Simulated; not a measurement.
**Voigt–Reuss–Hill shear modulus of fcc Ag at several levels of theory**

No measured value is used here.

Question: Put these levels in order of the Voigt–Reuss–Hill shear modulus that they give for fcc Ag, smallest first: PBE, PBEsol, r²SCAN.

Answer: PBE (27.9 GPa), r²SCAN (29.8 GPa), PBEsol (37.0 GPa)

Unless a cell is named, each level is at its own relaxed cell (PBE 17.84, PBEsol 16.66, r²SCAN 17.28, HSE06 17.73 Å³/atom).

HSE06 gives 26.2 GPa, but on a 14×14×14 k mesh against 28×28×28 for the other levels. Hybrids on metals are sensitive to the k mesh, so its order against PBE is not settled and it is left out of the ranking. Each level is taken at its own relaxed cell. Cutoffs and k meshes differ between the levels. The program's density-functional and Hartree–Fock values are scalar-relativistic unless marked +SOC, with PAW data made under PBE.
